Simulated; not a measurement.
# Molecular dynamics of BH7NP

input.yaml

```yaml
crystal:
  periodic: [false, false, false]
  atoms:
    - { symbol: B, position_ang: [0.169843, -0.336405, 0.01478] }
    - { symbol: H, position_ang: [-0.138166, -0.792091, 1.087619] }
    - { symbol: "N", position_ang: [1.595132, -0.253774, -0.35447] }
    - { symbol: H, position_ang: [1.694618, -0.741842, -1.252345] }
    - { symbol: H, position_ang: [1.796006, 0.71329, -0.62732] }
    - { symbol: H, position_ang: [-0.723783, -0.030997, -0.746203] }
    - { symbol: P, position_ang: [0.100352, 2.796427, 1.344428] }
    - { symbol: H, position_ang: [1.448325, 2.347455, 1.441756] }
    - { symbol: H, position_ang: [0.107195, 2.778593, -0.079675] }
    - { symbol: H, position_ang: [-0.424824, 1.473445, 1.441031] }
basis:
  gaussian: { orbitals: "6-31G*" }
hamiltonian:
  xc: r2scan
  dispersion: d4
md:
  timestep: 0.5
  n_steps: 200
  ensemble: nve
  temperature: 100.0
  initial_velocities: maxwell_boltzmann
  seed: 4919
```

Command:

```bash
$ dft run input.yaml --threads 1 --pin off --max-ram 2048MiB --backend cpu --events-out ev --progress --plain --runs-dir out
```

It starts at the highest image of a converged band. Of that band: Neighbouring images differ by up to 1.4 eV, so the band resolves the path poorly. A vibrational analysis at the climbing image gives one clearly imaginary mode, 755i cm⁻¹: a first-order saddle point.

Output, in part (step lines, the closing report, with atoms numbered from 0):

```
md step     0: t =     0.00 fs  T =   100.0 K  F+E_penalty+E_count = -11565.11119200 eV  E_kin = 0.103408 eV  conserved = -11565.00778400 eV  (25 SCF iters)
md step     1: t =     0.50 fs  T =    98.1 K  F+E_penalty+E_count = -11565.10915497 eV  E_kin = 0.101395 eV  conserved = -11565.00776019 eV  (29 SCF iters)
md step     2: t =     1.00 fs  T =    93.0 K  F+E_penalty+E_count = -11565.10385005 eV  E_kin = 0.096148 eV  conserved = -11565.00770192 eV  (29 SCF iters)
md step     3: t =     1.50 fs  T =    85.7 K  F+E_penalty+E_count = -11565.09619129 eV  E_kin = 0.088570 eV  conserved = -11565.00762134 eV  (29 SCF iters)
md step     4: t =     2.00 fs  T =    77.3 K  F+E_penalty+E_count = -11565.08744616 eV  E_kin = 0.079911 eV  conserved = -11565.00753507 eV  (29 SCF iters)
md step     5: t =     2.50 fs  T =    69.2 K  F+E_penalty+E_count = -11565.07897766 eV  E_kin = 0.071518 eV  conserved = -11565.00745930 eV  (29 SCF iters)
md step     6: t =     3.00 fs  T =    62.5 K  F+E_penalty+E_count = -11565.07198707 eV  E_kin = 0.064580 eV  conserved = -11565.00740706 eV  (29 SCF iters)
md step     7: t =     3.50 fs  T =    57.9 K  F+E_penalty+E_count = -11565.06730625 eV  E_kin = 0.059920 eV  conserved = -11565.00738585 eV  (28 SCF iters)
[... lines left out ...]
Total energy: -11565.93875902 eV, -425.0404097193 hartree
Atom 0 at     0.216561    -0.683929    -0.215084 Å, force     0.475353     0.449921    -1.255839 eV/Å
Atom 1 at    -0.334972    -0.296265     0.824637 Å, force     0.672040    -0.690304    -0.505476 eV/Å
Atom 2 at     1.563006    -0.279667    -0.536804 Å, force    -1.640930    -0.613875     1.438320 eV/Å
Atom 3 at     2.083513    -0.342672     0.338257 Å, force     0.875724     0.798507    -0.766258 eV/Å
Atom 4 at     2.020129    -0.437812    -1.437554 Å, force     0.001254    -0.367964     0.802635 eV/Å
Atom 5 at    -0.333772    -1.315219    -1.091127 Å, force    -0.406481     0.331159     0.254065 eV/Å
Atom 6 at     0.130580     2.970682     1.466633 Å, force     0.335346    -0.492697     0.554846 eV/Å
Atom 7 at     0.778638     1.669234     1.555181 Å, force    -0.323578     0.647518     0.014153 eV/Å
Atom 8 at    -0.378131     2.685700     0.192127 Å, force    -0.183140    -0.091818    -0.439886 eV/Å
Atom 9 at    -1.059471     2.517136     2.127037 Å, force     0.194411     0.029555    -0.096561 eV/Å
Dipole moment:     0.275573    -0.273176    -0.100331 e Å
```

The steps, from the saved trajectory:

```tsv
time (fs)	T (K)	potential energy less start (eV)	conserved less start (meV/atom)
0	100	0.000	0.00
3	62	0.039	0.04
6	65	0.036	0.02
9	66	0.036	0.03
12	106	-0.006	0.02
15	150	-0.051	0.02
18	203	-0.106	0.05
21	371	-0.280	0.03
24	620	-0.537	0.04
27	985	-0.915	-0.04
30	1180	-1.118	-0.08
33	1058	-0.992	-0.10
36	648	-0.566	0.00
39	363	-0.272	0.06
42	434	-0.346	0.01
45	670	-0.589	0.00
48	933	-0.862	-0.06
51	1005	-0.936	-0.04
54	922	-0.851	-0.04
57	705	-0.625	-0.01
60	460	-0.372	0.00
63	309	-0.216	0.06
66	562	-0.477	0.04
69	1041	-0.975	-0.12
72	1157	-1.094	-0.08
75	1035	-0.967	-0.07
78	774	-0.697	0.00
81	547	-0.463	-0.03
84	324	-0.231	0.03
87	351	-0.259	0.07
90	745	-0.668	-0.08
93	971	-0.901	-0.08
96	937	-0.866	-0.04
99	883	-0.810	-0.01
```

The run went to its last step. The conserved energy stayed within 0.13 meV per atom of its start (net change -0.055 meV per atom), so the integration is sound. The kinetic energy rose, since the run started high on the potential surface and went downhill. It ends in pieces (BH4N + H3P), so much of that is their flight and rotation, not heat. A run of 0.1 ps of so small a system gives no equilibrium averages. The orbitals stay closed-shell, which can raise the energy where a bond breaks towards radicals; this wasn't checked here.

Between its relaxed ends the band would form B1–P7, H2–H10 and break B1–H2, P7–H10. These pairs go: B1–P7 3.40 → 4.02 Å, H2–H10 2.31 → 3.18 Å, B1–H2 1.21 → 1.24 Å, P7–H10 1.43 → 1.43 Å. In the last frame they stand as before the step (other bonds may differ from the relaxed reactants and products). It ends as BH4N + H3P. Pairs count as bonded within 1.25 times the sum of covalent radii (0.12 Å more for H–H).

Last frame:

```xyz
10
Properties=species:S:1:pos:R:3
B 0.217 -0.684 -0.215
H -0.335 -0.296 0.825
N 1.563 -0.280 -0.537
H 2.083 -0.343 0.338
H 2.020 -0.438 -1.438
H -0.334 -1.315 -1.091
P 0.131 2.971 1.467
H 0.779 1.669 1.555
H -0.378 2.686 0.192
H -1.060 2.517 2.127
```

Time of the run: 9.6 min on 1 thread of Arm Neoverse V2, on a shared host, peak memory 0.13 GiB.
